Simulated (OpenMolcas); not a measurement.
# A workflow on B2 (SMILES B#B), part 2 of 4

OpenMolcas 26.06.

## Step 5: The energy at CASPT2[IPEA 0](8,8)/3-21G (run 4)

coord.xyz

```xyz
2

B      0.000000     0.000000    -1.405080
B      0.000000     0.000000     1.405120
```

step4.inp

```
* B2 CASPT2

&GATEWAY
 BasLib = $CurrDir
 Coord = coord.xyz
 Basis = 3-21G
 Group = NoSym

&SEWARD

&RASSCF
 FileOrb = $CurrDir/step2.RasOrb
 Spin = 3
 Nactel = 8 0 0
 Inactive = 1
 Ras2 = 8
 OrbListing = Nothing
 OrbAppear = Compact

&CASPT2
 IPEA = 0
 Imaginary = 0.1
 Frozen = 2
```

Launch:

```bash
$ export MOLCAS_MEM=1860
$ pymolcas step4.inp > step4.log
```

Standard output:

```text
--- Start Module: gateway ---

                                              &GATEWAY

                       available to each process: 1.9 GB of memory, 1 thread

 Basis Set     1 Label: B.3-21G
 Basis set is read from library:.
 basistype.tbl is not found

++    Symmetry information:
      ---------------------

                    Character Table for C1

                             E
                    a        1  x, y, xy, Rz, z, xz, Ry, yz, Rx, I
--

++    Basis set information:
      ----------------------

      Basis set label: B.3-21G.........

      Electronic valence basis set:
      ------------------
      Associated Effective Charge   5.000000 au
      Associated Actual Charge      5.000000 au
      Nuclear Model: Point charge

      Shell  nPrim  nBasis  Cartesian Spherical Contaminant
         s       6       3        X
         p       3       2        X
--

++    Molecular structure info:
      -------------------------

                    ************************************************
                    **** Cartesian Coordinates / bohr, angstrom ****
                    ************************************************

     Center  Label                x              y              z                     x              y              z
        1      B1               0.000000       0.000000      -2.655216              0.000000       0.000000      -1.405080
        2      B2               0.000000       0.000000       2.655292              0.000000       0.000000       1.405120
--

            Nuclear Potential Energy              4.70764724 au

--- Stop Module: gateway /rc=_RC_ALL_IS_WELL_ ---

--- Start Module: seward ---

                                              &SEWARD

                       available to each process: 1.9 GB of memory, 1 thread

               SEWARD will generate:
                  Multipole Moment integrals up to order  2
                  Kinetic Energy integrals
                  Nuclear Attraction integrals (point charge)
                  One-Electron Hamiltonian integrals
                  Velocity integrals
                  Orbital angular momentum around (  0.0000   0.0000   0.0000 )
                  Velocity quadrupole around (  0.0000   0.0000   0.0000 )
                  Two-Electron Repulsion integrals

                   Integrals are discarded if absolute value <: 1.00E-14
                   Integral cutoff threshold is set to       <: 1.00E-16

            Nuclear Potential Energy              4.70764724 au

      Basis set specifications :
      Symmetry species         a
      Basis functions           18

--- Stop Module: seward /rc=_RC_ALL_IS_WELL_ ---

--- Start Module: rasscf ---

                                              &RASSCF

                       available to each process: 1.9 GB of memory, 1 thread

      Header of the ONEINT file:
      --------------------------

      OrdInt status: non-squared

      Cartesian coordinates in angstrom:
      -----------------------------------------------------
      No.  Label        X            Y            Z
      -----------------------------------------------------
       1   B1         0.00000000   0.00000000  -1.40508000
       2   B2         0.00000000   0.00000000   1.40512000
      -----------------------------------------------------
      Nuclear repulsion energy =    4.70764724

++    Wave function specifications:
      -----------------------------

      Number of closed shell electrons           2
      Number of electrons in active shells       8
      Max number of holes in RAS1 space          0
      Max nr of electrons in RAS3 space          0
      Number of inactive orbitals                1
      Number of active orbitals                  8
      Number of secondary orbitals               9
      Spin quantum number                      1.0
      State symmetry                             1
--

++    Orbital specifications:
      -----------------------

      Symmetry species                           1
                                                 a
      Frozen orbitals                            0
      Inactive orbitals                          1
      Active orbitals                            8
      RAS1 orbitals                              0
      RAS2 orbitals                              8
      RAS3 orbitals                              0
      Secondary orbitals                         9
      Deleted orbitals                           0
      Number of basis functions                 18
--

++    CI expansion specifications:
      ----------------------------

      Number of CSFs                          2352
      Number of determinants                  3136
      Number of root(s) required                 1
      Root chosen for geometry opt.              1
      CI root used                               1

      highest root included in the CI            1
      max. size of the explicit Hamiltonian    200
--

++    Optimization specifications:
      ----------------------------

      RASSCF algorithm: Conventional
      Maximum number of macro iterations       200
      Maximum number of SX iterations          100
      Threshold for RASSCF energy            1.000E-08
      Threshold for max MO rotation          1.000E-01
      Threshold for max BLB element          1.000E-04
      Level shift parameter                  5.000E-01
      Make Quasi-Newton update
--

      The MO-coefficients are taken from the file:
      step2.RasOrb
      Title: RASSCF average (pseudo-natural) orbitals

      Total molecular charge    0.00

      ************************************************************************************************************************
      *                                            Wave function control section                                             *
      ************************************************************************************************************************

                                         RASSCF iterations: Energy and convergence statistics
                                         ----------------------------------------------------

          iter iter root      energy       change     param      element    value   shift minimum  type update hh:mm:ss
 Nr of preliminary CI iterations:   5
        1   1    5    1   -48.84821704    0.00E+00  -1.55E-02    7  14 1  1.05E-03*  0.40   0.00    SX    NO    0:00:00
        2   1    5    1   -48.84821965   -2.61E-06*  1.41E-02    7  14 1  4.14E-04*  0.40   0.00    SX    NO    0:00:00
        3   1    5    1   -48.84822022   -5.71E-07*  1.29E-02    7  14 1  1.72E-04*  0.40   0.00    SX    NO    0:00:00
        4  10    5    1   -48.84825233   -3.21E-05*  2.01E-02    7  14 1 -7.90E-04*  0.40   0.00    SX    NO    0:00:00
        5   4    5    1   -48.84825407   -1.74E-06*  2.53E-02    7  14 1 -4.00E-04*  0.40   2.33    LS   YES    0:00:00
        6   5    4    1   -48.84825491   -8.44E-07*  2.85E-02    1   4 1  1.06E-04*  0.40   1.06    QN   YES    0:00:00
        7   3    4    1   -48.84825528   -3.71E-07*  4.48E-01*   7  14 1  1.20E-04*  0.40   2.50    QN   YES    0:00:00
        8   7    5    1   -48.84825944   -4.16E-06* -4.28E-02    1   4 1 -8.92E-04*  0.40   0.97    QN   YES    0:00:00
        9   3    5    1   -48.84826043   -9.93E-07* -2.23E-01*   1   4 1 -9.31E-04*  0.40   2.50    QN   YES    0:00:00
       10   7    5    1   -48.84826684   -6.41E-06* -9.33E-02    1   4 1 -5.60E-04*  0.40   1.51    LS   YES    0:00:00
       11   4    5    1   -48.84826771   -8.66E-07* -6.09E-02    1  17 1 -6.45E-04*  0.40   1.29    QN   YES    0:00:00
       12   4    5    1   -48.84826804   -3.29E-07* -3.95E-02    1  17 1 -2.48E-04*  0.40   1.25    QN   YES    0:00:00
       13   4    4    1   -48.84826804   -7.51E-09  -1.85E-02    1  13 1 -2.05E-04*  0.40   0.51    LS   YES    0:00:00
       14   3    4    1   -48.84826811   -6.41E-08* -5.49E-03    1  17 1 -9.76E-05   0.40   1.03    QN   YES    0:00:00
       15   3    4    1   -48.84826812   -9.95E-09  -7.45E-04    1  13 1 -1.85E-05   0.40   1.05    QN   YES    0:00:00
      Convergence after 15 iterations
       16   1    4    1   -48.84826812   -3.04E-10  -7.45E-04    1  17 1  4.12E-06   0.40   1.05    QN   YES    0:00:00

      ************************************************************************************************************************
                                                      Wave function printout:
                       occupation of active orbitals, and spin coupling of open shells (u,d: Spin up or down)
      ************************************************************************************************************************

      Note: transformation to natural orbitals
      has been made, which may change the order of the CSFs.

      printout of CI-coefficients larger than  0.05 for root  1
      energy=     -48.848268
      conf/sym  11111111     Coeff  Weight
             4  222u000u   0.09222 0.00850
             6  22u20u00   0.89006 0.79221
            12  2u22000u  -0.05284 0.00279
            25  22ud0uu0  -0.06425 0.00413
            46  220200uu  -0.32523 0.10577
            52  2ud200uu   0.07404 0.00548
           173  22u02u00  -0.13787 0.01901
           181  22u00u20   0.06078 0.00369
           185  22u0020u   0.05358 0.00287
           195  22u00u02   0.08051 0.00648
           401  2uud020u  -0.05600 0.00314
           517  20u20u20  -0.05833 0.00340
           521  20u2020u   0.05995 0.00359
           531  20u20u02  -0.06225 0.00387
           658  220020uu   0.05078 0.00258

      Natural orbitals and occupation numbers for root  1
      sym 1:   1.999995   1.937998   0.905362   1.886167   0.054417   0.879563   0.161622   0.174877

      ************************************************************************************************************************
      *                                                    Final results                                                     *
      ************************************************************************************************************************

++    Final optimization conditions:
      ------------------------------

      Average CI energy                             -48.84826812
      RASSCF energy for state  1                    -48.84826812
      Super-CI energy                                -0.00000000
      RASSCF energy change                            0.00000000
      Max change in MO coefficients              -7.333E-04
      Max non-diagonal density matrix element    -7.448E-04
      Maximum BLB matrix element                  4.116E-06
      (orbital pair   1,  17 in symmetry   1)
      Norm of electronic gradient            7.922E-06
--

      Final state energy(ies):
      ------------------------

::    RASSCF root number  1 Total energy:    -48.84826812
      Von Neumann Entropy (Root   1) =  1.90474

      Mulliken population analysis for root number:  1
      -----------------------------------------------

++    Molecular charges:
      ------------------

      Mulliken charges per centre
      ---------------------------

                B1      B2
      Total    4.9989  5.0011

      N-E      0.0011 -0.0011

      Total electronic charge=   10.000000

      Total            charge=   -0.000000
--

      Expectation values of various properties for root number:  1
      -----------------------------------------------------------

++    Molecular properties:
      ---------------------

      Charge (e):
                      =   -0.0000
      Dipole Moment (debye):
      Origin of the operator (angstrom)=    0.0000    0.0000    0.0000
                   X=  1.8149E-05               Y=  2.5936E-05               Z= -2.8637E-02           Total=  2.8637E-02
      Quadrupole Moment (debye*angstrom):
      Origin of the operator (angstrom)=    0.0000    0.0000    0.0000
                  XX= -1.4001E+01              XY=  1.5216E+00              XZ=  1.6226E-05              YY= -1.2894E+01
                  YZ=  2.3119E-05              ZZ= -1.5088E+01
      In traceless form (debye*angstrom)
                  XX= -1.0050E-02              XY=  2.2823E+00              XZ=  2.4340E-05              YY=  1.6507E+00
                  YZ=  3.4678E-05              ZZ= -1.6407E+00
--

      Mulliken spin population analysis for root number:  1
      ---------------------------------------------------

++    Molecular charges:
      ------------------

      Mulliken spin population per centre
      ---------------------------

                B1      B2
      Total    0.9786  1.0214

      Total electronic spin=    2.000000
--

      Average orbitals are written to the RASORB file
      Natural orbitals for root   1 are written to the RASORB.1 file
      Spin density orbitals for root   1 are written to the SPDORB.1 file

--- Stop Module: rasscf /rc=_RC_ALL_IS_WELL_ ---
--- Module rasscf spent 1 second ---

--- Start Module: caspt2 ---

                                              &CASPT2

                       available to each process: 1.9 GB of memory, 1 thread

 ###############################################################################
 ###    WARNING: User changed nr of frozen orbitals.                         ###
 ###############################################################################
 ###############################################################################
 ###    ERROR: Too many frozen orbitals!                                     ###
 ###############################################################################
--- Stop Module: caspt2 /rc=_RC_INPUT_ERROR_ ---

.####################.
.# User input error #.
.####################.

    Timing: Wall=1.99 User=1.61 System=0.26
```

It took 2.2 s on 1 thread of Arm Neoverse V1, shared host; peak memory 0.37 GiB.

The program broke off before the end.

(Continued in part 3 of 4.)
